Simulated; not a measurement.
Input (X2C-CCSD(T)/cc-pVTZ-DK):

Input:
```yaml
crystal:
  periodic: [false, false, false]
  atoms:
    - {symbol: C, position_ang: [1.17148061, -0.30103000, -0.02185938]}
    - {symbol: C, position_ang: [0.00707414, 0.65997832, -0.12802736]}
    - {symbol: N, position_ang: [-1.27918118, -0.05648449, 0.03431982]}
    - {symbol: H, position_ang: [2.13081144, 0.22925184, 0.07838298]}
    - {symbol: H, position_ang: [1.10795195, -1.02382691, 0.85462919]}
    - {symbol: H, position_ang: [1.26619138, -0.95524367, -0.90428970]}
    - {symbol: H, position_ang: [0.08038441, 1.35802371, 0.72559417]}
    - {symbol: H, position_ang: [-1.20429109, -0.82735961, 0.73657031]}
    - {symbol: H, position_ang: [-1.49810838, -0.53914382, -0.83180536]}
basis:
  gaussian:
    orbitals: cc-pVTZ-DK
total_charge: -1
magnetization: {spin_polarized: false}
correlation: {method: ccsd_t, electrons: outside_noble_gas}
```

End of the output:

```
integrals: 0.55 GiB planned
987 factors; integrals over basis functions are off by at most 1.1e-3 eV
mean field: 0.51 GiB planned
mean field evaluation 1: about -3635.2585 eV, gradient 2.2e1 eV
mean field evaluation 2: about -3635.2613 eV, gradient 2.2e1 eV
mean field evaluation 4: about -3636.9489 eV, gradient 3.4e0 eV
mean field evaluation 8: about -3636.9898 eV, gradient 1.3e-3 eV
mean field evaluation 16: about -3636.9881 eV, gradient 2.4e-1 eV
mean field -3636.98984324 eV, -133.6569114990 hartree, gradient 6.5e-6 eV, S^2 0.000000; 0 other end points of the search recorded, 0 dependent functions left out
3 core orbitals not correlated
reference -3636.98984324 eV, -133.6569114990 hartree; 10, 10 occupied and 161, 161 virtual orbitals, 987 factors
second order -16.17527793 eV of doubles, -0.00000000 eV of singles
coupled cluster: 1.61 GiB planned
cycle   1  -16.49505391 eV  change   -3.2e-1 eV  update   8.3e-2
cycle   2  -16.88125612 eV  change   -3.9e-1 eV  update   2.4e-2
cycle   3  -16.95909645 eV  change   -7.8e-2 eV  update   1.4e-2
cycle   4  -16.95510578 eV  change    4.0e-3 eV  update   5.0e-3
cycle   5  -16.95476124 eV  change    3.4e-4 eV  update   3.6e-3
cycle   6  -16.95529613 eV  change   -5.3e-4 eV  update   1.6e-3
cycle   7  -16.95474414 eV  change    5.5e-4 eV  update   5.6e-4
cycle   8  -16.95472813 eV  change    1.6e-5 eV  update   2.3e-4
cycle   9  -16.95481024 eV  change   -8.2e-5 eV  update   1.1e-4
cycle  10  -16.95477159 eV  change    3.9e-5 eV  update   5.0e-5
cycle  11  -16.95479866 eV  change   -2.7e-5 eV  update   2.0e-5
cycle  12  -16.95480956 eV  change   -1.1e-5 eV  update   6.3e-6
perturbative correction -0.69884002 eV, -0.0256818970 hartree
Total energy: -3654.64349282 eV, -134.3056711548 hartree
Relativity: scalar
```
